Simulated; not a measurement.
in.yaml

```yaml
crystal:
  periodic: [false, false, false]
  atoms:
    - {symbol: B, position_ang: [0.000000, 0.000000, 0.000000]}
    - {symbol: H, position_ang: [0.000000, 0.000000, -1.209119]}
    - {symbol: H, position_ang: [0.000000, 0.000000, 1.209119]}
basis:
  gaussian: {orbitals: "6-31++G**"}
total_charge: -1
magnetization: {spin_polarized: false, initial_magnetization: 3}
hamiltonian: {xc: {name: B3LYP}}
correlation: {method: ccsd_t, electrons: all}
scf: {omitted_lower_state_checks: [cluster_reference]}
output: {forces: true}
```

```sh
$ dft run in.yaml --threads 1 --pin off --events-out ev --progress --plain --max-ram 2393MiB
```

Problem. How does this run end?

Solution. Refused. The input was made wrong on purpose (multiplicity of wrong parity), so the run isn't a sound calculation of what was asked.
```
Error: a molecule whose nuclei and cores have a total charge of 7 cannot have a net charge of -1 together with 3 unpaired electrons
```

Cost: the CCSD(T)/6-31++G** run behind this (3 atoms in its input) lasted 0.03 s of wall time on one thread of Arm Neoverse V1. The host was shared with other jobs. The program was a development build.
